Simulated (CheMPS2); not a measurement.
# OH (SMILES [OH]) at DMRG/def2-SVP

What is the vertical doublet–quartet gap of OH at DMRG/def2-SVP? 

Program for the calculation: CheMPS2 1.8.12.

4 further runs of the same task are left out: 4 set aside as unsound or not needed.

### Step 1. Starting point

OH has 2 atoms, charge 0, and is taken as a doublet. As SMILES, `[OH]`. The coordinates come from a PBE0-D4/def2-TZVP relaxation.

Bond lengths: O1–H2 0.973 Å.

### Step 2. A single-point energy at DMRG/def2-SVP

Input file prepare.py:

```python
from pyscf import ao2mo, cc, dft, gto, mcscf, mp, scf
from pyscf.tools import fcidump

mol = gto.M(atom="mol.xyz", basis="def2-svp", spin=1, verbose=3, max_memory=2000)
print("basis functions = %d" % (mol.nao))
mf = scf.ROHF(mol)
mf.conv_tol = 1e-10
mf.max_cycle = 200
mf.kernel()
if not mf.converged:
    mf = mf.newton().run(mf.mo_coeff, mf.mo_occ)
print("SCF energy = %.10f" % (mf.e_tot))
# MP2, CCSD and CCSD(T) with the same frozen core
ref = scf.UHF(mol).run(mf.make_rdm1(), conv_tol=1e-10)
pt = mp.MP2(ref, frozen=1).run()
mycc = cc.CCSD(ref, frozen=1)
mycc.max_cycle = 150
mycc.kernel()
print("E(MP2) = %.10f" % (pt.e_tot))
if mycc.converged:
    print(f"E(CCSD) = {mycc.e_tot:.10f}")
    print(f"E(CCSD(T)) = {mycc.e_tot + mycc.ccsd_t():.10f}")
# a few density functionals on the same geometry and basis
ks = dft.UKS(mol, xc="tpss").set(conv_tol=1e-9, verbose=3).run(mf.make_rdm1())
if ks.converged:
    print(f"E(TPSS) = {ks.e_tot:.8f}")
ks = dft.UKS(mol, xc="pbe").set(conv_tol=1e-9, verbose=3).run(mf.make_rdm1())
if ks.converged:
    print("E(PBE) = %.8f" % (ks.e_tot))
ks = dft.UKS(mol, xc="r2scan").set(conv_tol=1e-9, verbose=3).run(mf.make_rdm1())
if ks.converged:
    print(f"E(r2SCAN) = {ks.e_tot:.8f}")
# write the integrals of the correlated orbitals
cas = mcscf.CASCI(mf, 18, 7)
h1, ecore = cas.get_h1eff()
fcidump.from_integrals("FCIDUMP", h1, cas.get_h2eff(), 18, 7, nuc=ecore, ms=1)
```

Input file chemps2.input:

```
FCIDUMP = FCIDUMP
GROUP = 0
MULTIPLICITY = 2
NELECTRONS = 7
IRREP = 0
EXCITATION = 0
SWEEP_STATES = 225, 300, 300
SWEEP_ENERGY_CONV = 1e-05, 1e-05, 1e-07
SWEEP_MAX_SWEEPS = 4, 4, 6
SWEEP_NOISE_PREFAC = 0.05, 0.005, 0.0
SWEEP_DVDSON_RTOL = 3e-05, 3e-05, 3e-06
NOCC = 0
NACT = 18
NVIR = 0
MOLCAS_FIEDLER = TRUE
PRINT_CORR = FALSE
TMP_FOLDER = .
```

On the command line:

```sh
$ python prepare.py && chemps2 --file=chemps2.input
```

The log of the run:

```text
$ python prepare.py
basis functions = 19
converged SCF energy = -75.3210883878434
SCF energy = -75.3210883878
converged SCF energy = -75.3250049763845  <S^2> = 0.7548542  2S+1 = 2.0048483
E(UMP2) = -75.4736194525547  E_corr = -0.148614476170188
E(SCS-UMP2) = -75.4721464677088  E_corr = -0.147141491324298
E(UCCSD) = -75.48841648859879  E_corr = -0.1634115122143043
E(MP2) = -75.4736194526
E(CCSD) = -75.4884164886
UCCSD(T) correction = -0.00176119030673415
E(CCSD(T)) = -75.4901776789
converged SCF energy = -75.6728477563302  <S^2> = 0.7518554  2S+1 = 2.0018545
E(TPSS) = -75.67284776
converged SCF energy = -75.5812892466504  <S^2> = 0.75155333  2S+1 = 2.0015527
E(PBE) = -75.58128925
converged SCF energy = -75.6297234754518  <S^2> = 0.75261487  2S+1 = 2.0026132
E(r2SCAN) = -75.62972348

$ chemps2 --file=chemps2.input

Running chemps2 version 1.8.12 () with the following options:

[... 67 lines left out ...]
***     Minimum energy           = -74.9870432362681
[... 38 lines left out ...]
***     Maximum discarded weight = 5.77165210190285e-08
[... 13 lines left out ...]
***     Minimum energy           = -75.4905665405621
[... 8 lines left out ...]
***     Maximum discarded weight = 3.272420151066e-07
[... 14 lines left out ...]
***     Maximum discarded weight during the last sweep     = 3.28471902039338e-07
[... 12 lines left out ...]
***     Minimum energy           = -75.4905850286243
[... 8 lines left out ...]
***     Maximum discarded weight = 8.41686917128565e-08
[... 14 lines left out ...]
***     Maximum discarded weight during the last sweep     = 8.4184163042354e-08
[... 12 lines left out ...]
***     Minimum energy           = -75.4905861899893
[... 8 lines left out ...]
***     Maximum discarded weight = 9.3662647551137e-08
[... 14 lines left out ...]
***     Maximum discarded weight during the last sweep     = 9.3746845136127e-08
******************************************************************
```

Run time: 5 min. Hardware: 1 thread of Arm Neoverse V2, shared host; peak memory 0.15 GiB.

### Step 3. The quartet: the energy at DMRG/def2-SVP

Input file prepare.py:

```python
from pyscf import ao2mo, cc, dft, gto, mcscf, mp, scf
from pyscf.tools import fcidump

geom = """
O      0.415880    -0.133150     0.214550
H     -0.415880     0.133150    -0.214550
"""
mol = gto.M(
    atom=geom,
    basis="def2-svp",
    spin=3,
    verbose=4,
    max_memory=2000,
)
print("nao                            = %d" % (mol.nao))
mf = scf.ROHF(mol)
mf.conv_tol = 1e-10
mf.max_cycle = 200
mf.kernel()
if not mf.converged:
    mf = mf.newton().run(mf.mo_coeff, mf.mo_occ)
print(f"reference energy               = {mf.e_tot:.10f}")
ref = scf.UHF(mol).run(mf.make_rdm1(), conv_tol=1e-10)
pt = mp.MP2(ref, frozen=1).run()
mycc = cc.CCSD(ref, frozen=1)
mycc.max_cycle = 150
mycc.kernel()
print(f"MP2 total energy               = {pt.e_tot:.10f}")
if mycc.converged:
    print(f"CCSD total energy              = {mycc.e_tot:.10f}")
    print(f"CCSD(T) total energy           = {mycc.e_tot + mycc.ccsd_t():.10f}")
ks = dft.UKS(mol, xc="tpss").set(conv_tol=1e-9, verbose=3).run(mf.make_rdm1())
if ks.converged:
    print(f"E(TPSS)                        = {ks.e_tot:.8f}")
ks = dft.UKS(mol, xc="pbe").set(conv_tol=1e-9, verbose=3).run(mf.make_rdm1())
if ks.converged:
    print("E(PBE)                         = %.8f" % (ks.e_tot))
ks = dft.UKS(mol, xc="r2scan").set(conv_tol=1e-9, verbose=3).run(mf.make_rdm1())
if ks.converged:
    print("E(r2SCAN)                      = %.8f" % (ks.e_tot))
occ_no, mo = mcscf.addons.make_natural_orbitals(mp.MP2(mf.to_uhf(), frozen=1).run())
mf.mo_coeff = mo
cas = mcscf.CASCI(mf, 18, 7)
h1, ecore = cas.get_h1eff()
fcidump.from_integrals("FCIDUMP", h1, cas.get_h2eff(), 18, 7, nuc=ecore, ms=3)
ci = mcscf.CASCI(mf, 18, (5, 2))
ci.fix_spin_(ss=3.75)
ci.fcisolver.conv_tol = 1e-10
ci.fcisolver.max_cycle = 200
ci.kernel()
print(f"FCI energy                     = {ci.e_tot:.10f}")
```

Input file chemps2.input:

```
FCIDUMP = FCIDUMP
GROUP = 0
MULTIPLICITY = 4
NELECTRONS = 7
IRREP = 0
EXCITATION = 0
SWEEP_STATES = 50, 100, 150, 200, 200
SWEEP_ENERGY_CONV = 1e-05, 1e-05, 1e-05, 1e-05, 1e-07
SWEEP_MAX_SWEEPS = 2, 3, 2, 3, 6
SWEEP_NOISE_PREFAC = 0.5, 0.05, 0.05, 0.005, 0.0
SWEEP_DVDSON_RTOL = 1e-04, 1e-04, 1e-04, 1e-04, 1e-05
NOCC = 0
NACT = 18
NVIR = 0
MOLCAS_FIEDLER = TRUE
PRINT_CORR = FALSE
TMP_FOLDER = .
```

On the command line:

```sh
$ python prepare.py && chemps2 --file=chemps2.input
```

The log of the run:

```text
$ python prepare.py

[INPUT] verbose = 4
[INPUT] num. atoms = 2
[INPUT] num. electrons = 9
[INPUT] charge = 0
[INPUT] spin (= nelec alpha-beta = 2S) = 3
[INPUT] symmetry False subgroup None
[INPUT] Mole.unit = angstrom
[INPUT] Symbol           X                Y                Z      unit          X                Y                Z       unit  Magmom
[INPUT]  1 O      0.415880000000  -0.133150000000   0.214550000000 AA    0.785899300684  -0.251617033486   0.405440740025 Bohr   0.0
[INPUT]  2 H     -0.415880000000   0.133150000000  -0.214550000000 AA   -0.785899300684   0.251617033486  -0.405440740025 Bohr   0.0

nuclear repulsion = 4.35057424174363
number of shells = 9
number of NR pGTOs = 31
number of NR cGTOs = 19
basis = def2-svp
ecp = {}
CPU time:         0.44
nao                            = 19

******** <class 'pyscf.scf.rohf.ROHF'> ********
method = ROHF
initial guess = minao
damping factor = 0
level_shift factor = 0
DIIS = <class 'pyscf.scf.diis.CDIIS'>
diis_start_cycle = 1
diis_space = 8
diis_damp = 0
SCF conv_tol = 1e-10
SCF conv_tol_grad = None
SCF max_cycles = 200
direct_scf = True
direct_scf_tol = 1e-13
chkfile to save SCF result = tmpajzp9cl_
max_memory 2000 MB (current use 108 MB)
num. doubly occ = 3  num. singly occ = 3
Set gradient conv threshold to 1e-05
[... 111 lines left out ...]
UCCSD converged
[... 23 lines left out ...]
WARN: HOMO -0.0340959440669915 >= LUMO -0.328042284587982
[... 25 lines left out ...]
WARN: HOMO -0.0310053567302546 >= LUMO -0.357212549269539
[... 25 lines left out ...]
WARN: HOMO -0.0405624396896633 >= LUMO -0.3207453110299
[... 116 lines left out ...]
***     Minimum energy           = -74.9806545059659
[... 61 lines left out ...]
***     Maximum discarded weight during the last sweep     = 1.59667107807328e-05
[... 28 lines left out ...]
***     Maximum discarded weight = 4.5574359297905e-06
[... 35 lines left out ...]
***     Minimum energy           = -75.2032250153303
[... 30 lines left out ...]
***     Maximum discarded weight = 3.00067898829283e-07
[... 29 lines left out ...]
***     Maximum discarded weight = 7.91649086659325e-07
[... 35 lines left out ...]
***     Minimum energy           = -75.2033667906896
[... 30 lines left out ...]
***     Maximum discarded weight during the last sweep     = 8.13095022703121e-07
******************************************************************
```

Wall time 3.5 min (1 thread of Arm Neoverse V2, shared host); peak memory 0.42 GiB.

### Step 4. Results

At DMRG/def2-SVP, 1 core orbital frozen:

| quantity | value |
| --- | --- |
| run 1, DMRG/def2-SVP: total energy | -75.49059 Eh |
| quartet: total energy | -75.20337 Eh |
| vertical energy of the quartet above the doublet | 7.816 eV |

**Reading.** At this shape the quartet lies 7.82 eV (180 kcal/mol) above the doublet.
